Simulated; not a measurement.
Input:

Input:
```yaml
crystal:
  periodic: [false, false, false]
  atoms:
    - {symbol: C, position_ang: [0.63874074, 1.89342072, 0.00195313]}
    - {symbol: C, position_ang: [0.70759502, 0.41078658, -0.00085840]}
    - {symbol: C, position_ang: [-0.67868192, -0.27216770, 0.00012135]}
    - {symbol: C, position_ang: [-0.57821489, -1.79458016, -0.00101925]}
    - {symbol: H, position_ang: [-1.56665414, -2.25771799, 0.00015324]}
    - {symbol: H, position_ang: [0.51105224, 2.44129269, 0.92609949]}
    - {symbol: H, position_ang: [0.56597606, 2.44963775, -0.92296600]}
    - {symbol: H, position_ang: [-0.04027726, -2.15383375, 0.87959394]}
    - {symbol: H, position_ang: [-0.04295922, -2.15268690, -0.88372300]}
    - {symbol: H, position_ang: [1.25830305, 0.06017311, -0.88002076]}
    - {symbol: H, position_ang: [1.25857447, 0.05724931, 0.87754096]}
    - {symbol: H, position_ang: [-1.24137110, 0.06620165, -0.87423145]}
    - {symbol: H, position_ang: [-1.23927780, 0.06492752, 0.87637274]}
basis:
  gaussian:
    orbitals: def2-TZVPD
hamiltonian:
  xc: {name: SVWN5}
magnetization: {spin_polarized: true, initial_magnetization: 1}
output: {forces: true}
```

Question: What final total energy does it print?

Answer: -156.31534 Eh (SVWN5/def2-TZVPD). The basis has 229 functions.
